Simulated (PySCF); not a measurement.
fluoromethane (CH₃F), SMILES CF. Atoms are numbered in the order given.

```xyz
5

C      0.0000     0.0000     0.6360
F      0.0000     0.0000    -0.7533
H      0.8942    -0.5163     0.9879
H      0.0000     1.0325     0.9879
H     -0.8942    -0.5163     0.9879
```

Geometry optimised at B3LYP-D3(BJ)/def2-TZVP.

All values below come from B3LYP/def2-TZVPD run with PySCF.

Mulliken values depend strongly on the basis, most of all with diffuse functions as here. Atomic charges (e):

```tsv
atom	Mulliken	meta-Löwdin	IAO
C1	-0.30	-0.02	-0.10
F2	-0.30	-0.32	-0.34
H3	0.20	0.11	0.15
H4	0.20	0.11	0.15
H5	0.20	0.11	0.15
```
